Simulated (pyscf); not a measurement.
**Four-centre exchange: O=B–OH + HF -> O=B–OH + HF**

Gas phase, singlet surface, charge 0. Bonds broken: O1–H4, F5–H6. Bonds formed: O1–H6, H4–F5. Structures and frequencies: ωB97X-D3(BJ)/def2-SVP in PySCF. Correlated levels are frozen-core, on RHF or UHF. ΔMP2 is the change of the MP2 total energy from the triple- to the quadruple-zeta basis.

Transition state (Å):

```xyz
6

O      0.0303     0.5818     0.3395
B      1.1739     1.0736    -0.1187
O      2.2184     1.5235    -0.5366
H     -0.8123    -0.0793    -0.3348
F     -1.0141    -1.1934    -0.0930
H     -0.2192    -0.6419     0.5433
```

One imaginary mode, 2204i cm⁻¹; descent along it reached the two sides named, in the forms told below.

```csv
bond,change,reactant side (Å),saddle,product side
O1–H4,breaks,0.980,1.266,3.0
F5–H6,breaks,0.934,1.158,2.6
O1–H6,forms,3.1,1.265,0.968
H4–F5,forms,2.332,1.158,0.942
```

Electronic energies relative to the separated reactants (kJ/mol):

```
level                             barrier  reaction energy  reverse barrier
--------------------------------  -------  ---------------  ---------------
ωB97X-D3(BJ)/def2-TZVP              156.6              0.0            156.6
PBE/def2-TZVP                       120.2              0.0            120.2
r²SCAN/def2-TZVP                    135.1              0.0            135.1
B3LYP-D3(BJ)/def2-TZVP              148.0              0.0            148.0
PBE0-D3(BJ)/def2-TZVP               142.9              0.0            142.9
M06-2X/def2-TZVP                    151.4              0.0            151.4
ωB97M-D3(BJ)/def2-TZVP              152.9              0.0            152.9
HF/def2-TZVP                        237.8              0.0            237.8
MP2/def2-QZVPP                      162.0              0.0            162.0
CCSD/def2-TZVPP                     180.7              0.0            180.7
CCSD(T)/def2-TZVPP                  167.5              0.0            167.5
CCSD(T)/def2-TZVPP + ΔMP2(QZVPP)    170.3              0.0            170.3
```

With CCSD(T)/def2-TZVPP + ΔMP2(QZVPP) energies and thermal terms (ideal gas, 1 atm, RRHO with modes under 100 cm⁻¹ raised to 100, one conformer, R ln 2 for chiral ones without a mode under 150 cm⁻¹), in kJ/mol:

```csv
T (K),ΔH‡,ΔG‡,ΔH,ΔG
298,160.2,198.9,0.0,0.0
600,157.8,239.3,0.0,0.0
900,158.3,280.0,0.0,0.0
1200,160.3,320.3,0.0,0.0
```

On the reactant side the descent ends in a complex (not fully relaxed), 24.6 kJ/mol under the separated species and 181.3 kJ/mol under the saddle at ωB97X-D3(BJ)/def2-TZVP. On the product side the descent ends in a bound adduct (not fully relaxed), 37.6 kJ/mol under the separated species and 194.2 kJ/mol under the saddle at ωB97X-D3(BJ)/def2-TZVP. The same reactants have a lower exit, to HO–B(OH)–F (barrier +14.4 kJ/mol at ωB97M-D3(BJ), against +152.9 kJ/mol here). Another saddle between the same species, by other bonds, lies lower (84.1 kJ/mol against 152.9 kJ/mol at ωB97M-D3(BJ)). The CCSD(T) − MP2 part came from the unnamed code, without density fitting, on the same reference.
